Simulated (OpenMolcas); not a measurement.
# triplet HF: levels of theory compared

Wanted: a comparison of 6 runs (ROHF/pcseg-0, UHF/pcseg-0, U-r2SCAN/pcseg-0, UM06-2X/pcseg-0, UPBE0/pcseg-0, ROMP2/pcseg-0) of triplet HF. 

The results are computed with OpenMolcas 26.06.

### 1 The structure to begin with

The species is HF (2 atoms), meant as a triplet with charge 0. As SMILES of the parent species, `F`. The shape is that of a PBE0-D4/def2-TZVP optimisation. That shape belongs to the parent species and isn't relaxed for this state.

Bond lengths: F1–H2 0.920 Å.

### 2 The energy at ROHF/pcseg-0 (run 1)

struct.xyz

```xyz
2

F     -0.390000     0.144600    -0.196400
H      0.390000    -0.144600     0.196400
```

step1.inp

```
* FH Hartree-Fock

&gateway
 baslib
 $CurrDir
 coord
 struct.xyz
 basis
 pcseg-0
 group
 NoSym

&seward

&scf
 uhf
 spin
 3
 prorbitals
 1 1

&rasscf
 fileorb
 $Project.UnaOrb
 spin
 3
 nactel
 2 0 0
 inactive
 4
 ras2
 2
 outorbitals
 Canonical
 orblisting
 Nothing
```

The basis set pcseg-0 is read from a file made from the Basis Set Exchange's data (not shown).

Started as:

```sh
$ export MOLCAS_MEM=1860
$ pymolcas step1.inp > step1.log
```

Standard output:

```text
--- Start Module: gateway ---
[...]
--- Stop Module: gateway /rc=_RC_ALL_IS_WELL_ ---
[...]
      Basis functions           11
[...]
--- Start Module: scf ---
[...]
       Convergence after  19 Iterations
[...]
::    Total SCF energy                                -99.3700570663
[...]
      Total spin, S                                     1.0006171381
[...]
--- Stop Module: scf /rc=_RC_ALL_IS_WELL_ ---
--- Start Module: rasscf ---
[...]
      Number of active orbitals                  2
[...]
      Spin quantum number                      1.0
[...]
      Active orbitals                            2
[...]
      Number of CSFs                             1
[...]
      Number of root(s) required                 1
[...]
      Convergence after  7 iterations
[...]
      printout of CI-coefficients larger than  0.05 for root  1
      energy=     -99.368250
      conf/sym  11     Coeff  Weight
             1  uu   1.00000 1.00000
      Natural orbitals and occupation numbers for root  1
      sym 1:   1.000000   1.000000
      ************************************************************************************************************************
      *                                                    Final results                                                     *
[...]
::    RASSCF root number  1 Total energy:    -99.36825016
[...]
      Total electronic charge=   10.000000
      Total            charge=   -0.000000
[...]
      Dipole Moment (debye):
      Origin of the operator (angstrom)=   -0.3507    0.1300   -0.1766
                   X= -1.7560E+00               Y=  6.5108E-01               Z= -8.8431E-01           Total=  2.0711E+00
      Quadrupole Moment (debye*angstrom):
[...]
--- Stop Module: rasscf /rc=_RC_ALL_IS_WELL_ ---
[...]
```

Run time: 2.5 s. Hardware: 1 thread of Arm Neoverse V1, shared host; peak memory 0.37 GiB.

### 3 The energy at UHF/pcseg-0 (run 2)

struct.xyz is that of step 2.

mol.inp

```
>>> EXPORT MOLCAS_PRINT=2

&GATEWAY
 BasLib
 $CurrDir
 Coord
 struct.xyz
 Basis
 pcseg-0
 Group
 NoSym

&SEWARD

&SCF
 UHF
 Spin
 3
 Thresholds
 1e-10 1e-07 1e-07 1e-05
 PrOrbitals
 1 1
```

The basis set pcseg-0 is read from a file made from the Basis Set Exchange's data (not shown).

Started as:

```sh
$ export MOLCAS_MEM=1860
$ pymolcas mol.inp > mol.log
```

Standard output:

```text
--- Start Module: gateway ---
[...]
--- Stop Module: gateway /rc=_RC_ALL_IS_WELL_ ---
--- Start Module: seward ---
[...]
      Basis functions           11
--- Stop Module: seward /rc=_RC_ALL_IS_WELL_ ---
--- Start Module: scf ---
[...]
       Convergence after  20 Iterations
[...]
::    Total SCF energy                                -99.3700570663
[...]
      Total spin, S                                     1.0006171383
[...]
      Total electronic charge=   10.000000
      Total            charge=   -0.000000
[...]
      Dipole Moment (debye):
      Origin of the operator (angstrom)=   -0.3507    0.1300   -0.1766
                   X= -1.7633E+00               Y=  6.5377E-01               Z= -8.8797E-01           Total=  2.0797E+00
      Quadrupole Moment (debye*angstrom):
[...]
--- Stop Module: scf /rc=_RC_ALL_IS_WELL_ ---
[...]
```

Wall time 1.9 s (1 thread of Arm Neoverse V1, shared host); peak memory 0.37 GiB.

Runs 3 to 4 aren't shown in full; the table further down has their settings and results.

### 4 A single-point energy at UPBE0/pcseg-0 (run 5)

struct.xyz is that of step 3.

mol.input

```
>>> EXPORT MOLCAS_PRINT=2

&GATEWAY
 BASLIB = $CurrDir
 COORD = struct.xyz
 BASIS = pcseg-0
 GROUP = NoSym

&SEWARD
 GRIDINPUT
 Grid=UltraFine
 End of Grid

&SCF
 UHF
 SPIN = 3
 KSDFT = PBE0
 THRESHOLDS = 1e-10 1e-07 1e-07 1e-05
 PRORBITALS = 1 1
```

The basis set pcseg-0 is read from a file made from the Basis Set Exchange's data (not shown).

Started as:

```sh
$ export MOLCAS_MEM=1860
$ pymolcas mol.input > mol.log
```

Standard output:

```text
--- Start Module: gateway ---
[...]
--- Stop Module: gateway /rc=_RC_ALL_IS_WELL_ ---
--- Start Module: seward ---
[...]
      Basis functions           11
--- Stop Module: seward /rc=_RC_ALL_IS_WELL_ ---
--- Start Module: scf ---
[...]
       Convergence after  20 Iterations
[...]
::    Total KS-DFT energy                             -99.6620573910
[...]
      Total spin, S                                     1.0001778302
[...]
      Total electronic charge=   10.000000
      Total            charge=   -0.000000
[...]
      Dipole Moment (debye):
      Origin of the operator (angstrom)=   -0.3507    0.1300   -0.1766
                   X= -1.8106E+00               Y=  6.7132E-01               Z= -9.1181E-01           Total=  2.1355E+00
      Quadrupole Moment (debye*angstrom):
[...]
--- Stop Module: scf /rc=_RC_ALL_IS_WELL_ ---
[...]
```

Run time: 4.5 s. Hardware: 1 thread of Arm Neoverse V1, shared host; peak memory 0.37 GiB.

### 5 The energy at ROMP2/pcseg-0 (run 6)

struct.xyz is that of step 4.

mol.inp

```
* FH ROMP2
>>> EXPORT MOLCAS_PRINT=2

&GATEWAY
 BasLib=$CurrDir
 Coord=struct.xyz
 Basis=pcseg-0
 Group=NoSym

&SEWARD

&SCF
 UHF
 Spin=3
 Thresholds=1e-10 1e-07 1e-07 1e-05
 PrOrbitals=1 1

&RASSCF
 FileOrb=$Project.UnaOrb
 Spin=3
 Nactel=2 0 0
 Inactive=4
 Ras2=2
 OutOrbitals=Canonical
 OrbListing=Nothing

&CASPT2
 IPEA=0.0
 Frozen=1
```

The basis set pcseg-0 is read from a file made from the Basis Set Exchange's data (not shown).

Started as:

```sh
$ export MOLCAS_MEM=1860
$ pymolcas mol.inp > mol.log
```

Standard output:

```text
--- Start Module: gateway ---
[...]
--- Stop Module: gateway /rc=_RC_ALL_IS_WELL_ ---
[...]
      Basis functions           11
[...]
       Convergence after  20 Iterations
[...]
::    Total SCF energy                                -99.3700570663
[...]
      Total spin, S                                     1.0006171383
[...]
--- Start Module: rasscf ---
[...]
      Number of active orbitals                  2
[...]
      Spin quantum number                      1.0
[...]
      Active orbitals                            2
[...]
      Number of CSFs                             1
[...]
      Number of root(s) required                 1
[...]
      Convergence after  7 iterations
[...]
      printout of CI-coefficients larger than  0.05 for root  1
      energy=     -99.368250
      conf/sym  11     Coeff  Weight
             1  uu   1.00000 1.00000
      Natural orbitals and occupation numbers for root  1
      sym 1:   1.000000   1.000000
      ************************************************************************************************************************
      *                                                    Final results                                                     *
[...]
::    RASSCF root number  1 Total energy:    -99.36825016
[...]
      Total electronic charge=   10.000000
      Total            charge=   -0.000000
[...]
      Dipole Moment (debye):
      Origin of the operator (angstrom)=   -0.3507    0.1300   -0.1766
                   X= -1.7560E+00               Y=  6.5108E-01               Z= -8.8431E-01           Total=  2.0711E+00
      Quadrupole Moment (debye*angstrom):
[...]
--- Stop Module: rasscf /rc=_RC_ALL_IS_WELL_ ---
[...]
      E2 (Variational):          -0.0935888107
      Total energy:             -99.4618389676
[...]
      Reference weight:           0.98199
[...]
::    CASPT2 Root  1     Total energy:    -99.46183897
[...]
```

Wall time 2.6 s (1 thread of Arm Neoverse V1, shared host); peak memory 0.37 GiB.

### 6 All runs side by side

```csv
run,level,SCF convergence threshold,integration grid,energy (Eh),dipole moment (D),wall time
1,ROHF/pcseg-0,–,–,-99.368250,2.07,2.5 s
2,UHF/pcseg-0,1e-10,–,-99.370057,2.08,1.9 s
3,U-r2SCAN/pcseg-0,1e-10,UltraFine,-99.704823,2.13,8.1 s
4,UM06-2X/pcseg-0,1e-10,UltraFine,-99.709079,2.12,14 s
5,UPBE0/pcseg-0,1e-10,UltraFine,-99.662057,2.14,4.5 s
6,ROMP2/pcseg-0,1e-10,–,-99.461839,–,2.6 s
```

### 7 Summary of results

```
           quantity         value
run 6: total energy  -99.46184 Eh
```

In words: Over runs 1, 2, 3, 4, 5 the dipole moment (its size) runs from 2.07 D (ROHF/pcseg-0) to 2.14 D (UPBE0/pcseg-0). Totals of different functionals can't be ranked against each other. All runs together took 34 s, the longest 14 s.
